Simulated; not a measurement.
in.yaml

```yaml
crystal:
  periodic: [false, false, false]
  atoms:
    - {symbol: Ta, position_ang: [0.000000, 0.000000, 0.000000]}
    - {symbol: Si, position_ang: [0.000000, 0.000000, 2.341200]}
basis:
  gaussian: {orbitals: def2-SVP}
magnetization: {spin_polarized: false, initial_magnetization: 5}
correlation: {method: mp2, electrons: all}
accuracy: high
```

```sh
$ dft run in.yaml --threads 1 --pin off --events-out ev --progress --plain --max-ram 2393MiB
```

The program prints:

```
909 factors; integrals over basis functions are off by at most 3.8e-9 eV
mean field evaluation 1: about -9388.2039 eV, gradient 8.1e0 eV
mean field evaluation 2: about -9388.3203 eV, gradient 8.1e0 eV
mean field evaluation 4: about -9389.5230 eV, gradient 1.5e0 eV
mean field evaluation 8: about -9389.6459 eV, gradient 2.5e-1 eV
mean field evaluation 16: about -9389.6469 eV, gradient 1.8e-8 eV
mean field evaluation 32: about -9388.9130 eV, gradient 2.8e-3 eV
mean field evaluation 64: about -9388.4450 eV, gradient 1.7e-7 eV
mean field evaluation 96: about -9388.9159 eV, gradient 3.2e-1 eV
mean field evaluation 128: about -9389.6391 eV, gradient 4.0e-1 eV
mean field evaluation 160: about -9389.2887 eV, gradient 3.4e0 eV
mean field evaluation 192: about -9388.9274 eV, gradient 5.5e-6 eV
mean field evaluation 224: about -9389.6451 eV, gradient 1.5e-1 eV
mean field evaluation 256: about -9389.6462 eV, gradient 1.2e-1 eV
mean field evaluation 288: about -9388.4207 eV, gradient 9.5e-1 eV
mean field evaluation 320: about -9388.4447 eV, gradient 3.9e-2 eV
mean field -9389.64689473 eV, -345.0631588500 hartree, gradient 1.6e-8 eV, S^2 8.750000; 21 other end points of the search recorded, 0 dependent functions left out
mean field evaluation 352: about -9389.7829 eV, gradient 6.4e-1 eV
mean field evaluation 384: about -9389.7637 eV, gradient 7.2e-1 eV
mean field evaluation 416: about -9389.8485 eV, gradient 6.7e-2 eV
mean field evaluation 448: about -9388.0931 eV, gradient 1.0e1 eV
mean field evaluation 480: about -9389.1606 eV, gradient 1.1e-1 eV
mean field evaluation 512: about -9389.4396 eV, gradient 7.4e-1 eV
mean field evaluation 544: about -9388.9373 eV, gradient 1.3e0 eV
mean field evaluation 576: about -9389.3728 eV, gradient 2.8e-1 eV
reference -9389.64689473 eV, -345.0631588500 hartree; 16, 11 occupied and 34, 39 virtual orbitals, 909 factors
second order -7.64525337 eV of doubles, -0.11896079 eV of singles
Total energy: -9397.41110889 eV, -345.3484884575 hartree
```

Ran on 1 thread of Arm Neoverse V1, shared host: 10 s wall, 0.13 GiB peak host memory.
